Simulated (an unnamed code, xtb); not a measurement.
PBE-D3(BJ) against CCSD(T) for [CHO]+, multiplicity 1. Each level is taken at its own relaxed geometries (xtb for GFN2-xTB; the unnamed code for the rest; where no basis is named, def2-TZVP; correlated levels with the program's default frozen cores; DFT functionals carry a dispersion term only where D3 is named; B3LYP without a tag has the VWN-RPA local term).

The structure compared is the lowest at CCSD(T) among those that both levels reach and that pass the checks made (modes over 15 cm⁻¹, clear bonding, no singlet with degenerate open orbitals and, where defined, T1 under 0.022 for singlets or 0.03 for open shells and <S²> within 0.1 of the pure value). Its geometry at CCSD(T):

```xyz
3

C     -0.0048    -0.0003    -0.0003
O      1.1027     0.0746     0.0568
H     -1.0979    -0.0742    -0.0567
```
Charge +1, spin multiplicity 1.

| quantity | GFN2-xTB | BLYP/6-31G* | B3LYP/6-31G* | HF/STO-3G | HF | PBE-D3(BJ) | B3LYP (VWN5)-D3(BJ) | CCSD(T) |
|---|---|---|---|---|---|---|---|---|
| lost C–H; formed O–H (bonds: 1 C–O, 1 H–O) (C∞v) above CHO (C∞v) (kcal/mol) | 36.0 | 40.3 | 38.9 | 18.9 | - | ___ | 39.2 | 40.5 |
| mean C–H bond (Å) | 1.098 | 1.106 | 1.099 | 1.129 | 1.087 | ___ | 1.097 | 1.097 |
| mean O–C bond (Å) | 1.091 | 1.126 | 1.113 | 1.138 | 1.077 | ___ | 1.102 | 1.112 |
| highest mode (cm⁻¹) | 2972 | 3174 | 3259 | 3478 | 3380 | ___ | 3207 | 3213 |
| harmonic zero-point energy (kcal/mol) | 9.96 | 10.00 | 10.38 | 11.11 | 11.19 | ___ | 10.31 | 10.16 |

**Question.** Estimate the withheld PBE-D3(BJ) values from the levels shown.

**Answer.** 
- lost C–H; formed O–H (bonds: 1 C–O, 1 H–O) (C∞v) above CHO (C∞v) (kcal/mol), PBE-D3(BJ): 41.4
- mean C–H bond (Å), PBE-D3(BJ): 1.105
- mean O–C bond (Å), PBE-D3(BJ): 1.113
- highest mode (cm⁻¹), PBE-D3(BJ): 3141
- harmonic zero-point energy (kcal/mol), PBE-D3(BJ): 9.99

PBE-D3(BJ) − CCSD(T): lost C–H; formed O–H (bonds: 1 C–O, 1 H–O) (C∞v) above CHO (C∞v) (kcal/mol) +0.9; mean C–H bond (Å) +0.008; mean O–C bond (Å) +0.002; highest mode (cm⁻¹) -72; harmonic zero-point energy (kcal/mol) -0.17.

A dash: that level gave no like point that passes the checks.

Energy differences are electronic, without zero-point terms. The ab initio and DFT runs are restricted. Only some starts were tried; other isomers or loose complexes may lie lower. Modes are matched by rank, not by symmetry. 

CCSD(T) is a level with limits of its own, so these are differences from it and not errors. Differences are taken before rounding.
Bonds are judged by distance (1.2 times the sum of covalent radii, 1.32 for bridging hydrogen, 1.5 where pieces are held stiffly; atoms across a flat four-ring of two O, N, S or halogen bridges, and doubly bridged s-block atoms, are not joined).
